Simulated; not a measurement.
Job for the program: R-r2SCAN/def2-TZVPPD on CH4O (SMILES CO) with ghost functions, monomers drawn apart or pushed together. Files ending in .json are basis or fitting sets from the Basis Set Exchange.

Input:
```yaml
crystal:
  periodic: [false, false, false]
  atoms:
    - {symbol: C, position_ang: [0.25757127, 0.21865501, 5.94660363]}
    - {symbol: O, position_ang: [1.01816255, -0.76544405, 5.26555152]}
    - {symbol: H, position_ang: [0.68307646, 1.22257668, 5.83361107]}
    - {symbol: H, position_ang: [0.27041318, -0.04102374, 7.00470274]}
    - {symbol: H, position_ang: [-0.78501369, 0.24316590, 5.60956514]}
    - {symbol: H, position_ang: [0.98183487, -0.57586596, 4.32019384]}
basis:
  gaussian:
    orbitals: def2-TZVPPD.json
    ghost_atoms:
      - {symbol: C, position_ang: [0.34100147, 0.38003799, 0.13680047]}
      - {symbol: C, position_ang: [-0.40149892, -0.53759246, 0.33834590]}
      - {symbol: H, position_ang: [0.99740560, 1.19484969, -0.05179119]}
      - {symbol: H, position_ang: [-1.05679938, -1.35443895, 0.52284683]}
hamiltonian:
  xc: {name: r2SCAN}
scf: {lower_state_search: off}
```

The head of its log:

```
WARN dft: RAYON_NUM_THREADS=2 ignored (pool sized by the plan → 2); use --threads N
Functional definition: r2SCAN
these checks for a lower state are left out or cut short: stability, starts, cluster_reference, orbital_swaps, neighbouring_geometries, increment
integrals: 0.11 GiB planned
1010 factors; their error is unknown
mean field: 1.01 GiB planned
mean field evaluation 1: about -3142.7527 eV, gradient 5.5e1 eV
mean field evaluation 2: about -3133.5316 eV, gradient 8.8e1 eV
```

Task: Give the final energy of this run.

Result: -115.7073 hartree.
